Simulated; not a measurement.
A run for the program: U-r2SCAN/cc-pVTZ on NH3 (SMILES N), a point of a bond scan (R = 2.737 Å).

Input:
```yaml
crystal:
  periodic: [false, false, false]
  atoms:
    - {symbol: N, position_ang: [0.00036149, -0.00090697, 0.11164536]}
    - {symbol: H, position_ang: [-1.58165321, -1.98938094, -0.90427114]}
    - {symbol: H, position_ang: [-0.94266146, 2.37273809, -0.87090351]}
    - {symbol: H, position_ang: [2.51563886, -0.36158979, -0.90431391]}
basis:
  gaussian:
    orbitals: cc-pVTZ
hamiltonian:
  xc: {name: r2SCAN}
magnetization: {spin_polarized: true, initial_magnetization: 0}
```

The head of its log:

```
WARN dft: RAYON_NUM_THREADS=1 ignored (pool sized by the plan → 1); use --threads N
Functional definition: r2SCAN
integrals: 0.01 GiB planned
355 factors; their error is unknown
mean field: 0.14 GiB planned
mean field evaluation 1: about -1488.3285 eV, gradient 7.3e1 eV
mean field evaluation 2: about -1413.1010 eV, gradient 9.2e1 eV
```

Problem. Predict the final total energy.

Solution. -56.0878 hartree. Its determinant has ⟨S²⟩ = 2.85, a mixture of spin states.
